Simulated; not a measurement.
Input for the program: U-r2SCAN/cc-pVTZ on CH4O (SMILES CO), a point of a bond scan (R = 2.598 Å).

Input:
```yaml
crystal:
  periodic: [false, false, false]
  atoms:
    - {symbol: C, position_ang: [-0.62975669, 0.15473928, 0.15036511]}
    - {symbol: O, position_ang: [0.67883928, -0.24765555, -0.22921204]}
    - {symbol: H, position_ang: [-0.79856416, 0.05001788, 1.22795987]}
    - {symbol: H, position_ang: [-1.32460837, -0.50222009, -0.37088788]}
    - {symbol: H, position_ang: [-0.84623247, 1.18809559, -0.14286853]}
    - {symbol: H, position_ang: [2.40249665, 1.27668583, 0.97637657]}
basis:
  gaussian:
    orbitals: cc-pVTZ
hamiltonian:
  xc: {name: r2SCAN}
magnetization: {spin_polarized: true, initial_magnetization: 0}
```

The head of its log:

```
WARN dft: RAYON_NUM_THREADS=1 ignored (pool sized by the plan → 1); use --threads N
Functional definition: r2SCAN
integrals: 0.02 GiB planned
571 factors; their error is unknown
mean field: 0.34 GiB planned
mean field evaluation 1: about -3127.6886 eV, gradient 4.7e1 eV
mean field evaluation 2: about -3021.6684 eV, gradient 1.1e2 eV
```

Problem. What total energy does the run end on?

Solution. -115.5337 hartree. Its determinant has ⟨S²⟩ = 0.95, a mixture of spin states.
